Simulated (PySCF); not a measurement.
Gas-phase reaction: 2 Al(CH3)2OH + 4 HCO = 2 Al(OH)3 + C3H4 (allene) + C5H8 (cyclic)

Energies from PySCF, thermal terms from the rigid-rotor harmonic-oscillator model, ideal gas at 1 bar. † marks an energy on the PBE0/def2-TZVP geometry and frequencies; other levels use their own. MP2 freezes the core. 6-31G* has spherical d functions here. Open shells (unrestricted): HCO (multiplicity 2); the rest are closed-shell singlets. B3LYP is the form with VWN-RPA correlation. Al(CH3)2OH, Al(OH)3: computed as isolated molecules; such fragments, hydroxides, amides, oligomers or adducts are transient or little studied in the gas. MP2 isn't extrapolated to the basis-set limit.

```
level              ΔH°(298 K), kJ
-----------------  --------------
B3LYP/6-31G*                 -970
BLYP/def2-TZVP†        (withheld)
HF/def2-TZVP†          (withheld)
MP2/def2-SVP†          (withheld)
PBE/def2-TZVP†              -1042
r2SCAN/def2-TZVP†           -1078
```

### Question
Some entries are withheld; supply them.

### Answer

- BLYP/def2-TZVP†, ΔH°(298 K), kJ: -977
- HF/def2-TZVP†, ΔH°(298 K), kJ: -951
- MP2/def2-SVP†, ΔH°(298 K), kJ: -1068
